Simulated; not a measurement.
in.yaml

```yaml
crystal:
  periodic: [false, false, false]
  atoms:
    - {symbol: N, position_ang: [0.000000, 0.000000, -0.350177]}
    - {symbol: C, position_ang: [0.000000, 0.000000, -1.513645]}
    - {symbol: H, position_ang: [0.000000, 0.000000, 1.863823]}
basis:
  gaussian: {orbitals: 6-31G}
magnetization: {spin_polarized: true, initial_magnetization: 0}
hamiltonian: {pseudopotentials: {relativity: none}}
correlation: {method: ccsdt_q, electrons: valence}
accuracy: high
output: {forces: true}
```

```sh
$ dft run in.yaml --threads 1 --pin off --events-out ev --progress --plain --max-ram 2393MiB
```

The program prints:

```
467 factors; integrals over basis functions are off by at most 3.2e-9 eV
mean field evaluation 1: about -2516.4415 eV, gradient 1.7e1 eV
mean field evaluation 2: about -2516.4526 eV, gradient 1.7e1 eV
mean field evaluation 4: about -2518.4161 eV, gradient 1.8e0 eV
mean field evaluation 8: about -2518.4536 eV, gradient 1.0e-3 eV
mean field evaluation 16: about -2518.4532 eV, gradient 2.2e-5 eV
mean field evaluation 32: about -2521.1484 eV, gradient 1.6e0 eV
mean field evaluation 64: about -2517.3665 eV, gradient 1.5e1 eV
mean field evaluation 96: about -2520.0438 eV, gradient 1.6e0 eV
mean field evaluation 128: about -2520.7559 eV, gradient 7.3e0 eV
mean field evaluation 160: about -2520.0891 eV, gradient 4.5e-2 eV
...
cycle  36  -5.61167488 eV  change   -3.3e-7 eV  update   1.6e-7
cycle  37  -5.61167423 eV  change    6.5e-7 eV  update   9.9e-8
cycle  38  -5.61167433 eV  change   -1.0e-7 eV  update   3.9e-8
cycle  39  -5.61167437 eV  change   -3.3e-8 eV  update   1.8e-8
cycle  40  -5.61167432 eV  change    4.3e-8 eV  update   1.0e-8
cycle  41  -5.61167434 eV  change   -1.3e-8 eV  update   6.5e-9
cycle  42  -5.61167433 eV  change    3.7e-9 eV  update   3.0e-9
cycle  43  -5.61167434 eV  change   -4.4e-9 eV  update   1.4e-9
cycle  44  -5.61167434 eV  change   -1.6e-9 eV  update  8.4e-10
cycle  45  -5.61167434 eV  change   4.1e-10 eV  update  3.5e-10
perturbative correction -0.09418369 eV, -0.0034611868 hartree
the calculation of the forces begins
Total energy: -2526.98639128 eV, -92.8650370267 hartree
Atom 0 at     0.000000     0.000000    -0.350177 Å, force    -0.000000    -0.000000     5.955484 eV/Å
Atom 1 at     0.000000     0.000000    -1.513645 Å, force     0.000000     0.000000    -5.309395 eV/Å
Atom 2 at     0.000000     0.000000     1.863823 Å, force    -0.000000    -0.000000    -0.646090 eV/Å
Dipole moment:    -0.000000     0.000000    -0.110080 e Å
```

Forces (eV/Å):
```
N    0.000  0.000  5.955
C    0.000  0.000 -5.309
H    0.000  0.000 -0.646
```

Ran on 1 thread of Arm Neoverse V1, shared host: 22 s wall, 0.25 GiB peak host memory.
